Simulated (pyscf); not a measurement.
A first-order saddle from PySCF, ωB97X-D3(BJ)/def2-SVP:

```xyz
10

O      0.5472    -0.0206     2.0073
Hf    -0.4982    -0.0837     0.1147
O     -1.3327    -1.7658     0.5315
O     -1.6087     1.4598     0.2976
Cl    -0.2594    -0.3133    -2.2481
H      0.6762    -0.7989     2.5638
H     -1.9273    -2.5077     0.4223
H     -2.3124     2.1066     0.2719
H      1.3494     0.0831     1.1087
H      1.5281     0.1959     0.0777
```

Surface: singlet, charge 0. Lowest wavenumbers (cm⁻¹): 1090i, 65, 132, 149, 161.

Task: What reaction is this the transition state of?

Result: HO–Hf(OH)(OH)–Cl + hydrogen (H₂) ⇌ water (H₂O) + HO–HfH(OH)–Cl, a four-centre exchange read from left to right: Hf–O, H–H broken and H–O, H–Hf formed. At ωB97M-D3(BJ)/def2-TZVP it lies +31.6 kcal/mol from the left side and -3.5 kcal/mol from the right (each side as separated species at their lowest minima found). On the product side the descent ends in an adduct with a Hf–O contact, 16.9 kcal/mol under the separated species and 10.9 kcal/mol under the saddle at ωB97X-D3(BJ)/def2-TZVP. At ωB97M-D3(BJ) the saddle lies under the separated products, which points to a path from their complex (located at ωB97X-D3(BJ) alone), and parting the products costs more than the saddle. What is counted as broken (Hf–O) persists as a longer contact in the product adduct; parting that adduct is a step of its own. At the saddle there is also a short H–Hf contact that neither side keeps. One saddle was located; it need not be the lowest between these sides. Elements past Kr carry the def2 core potentials, without spin-orbit coupling.
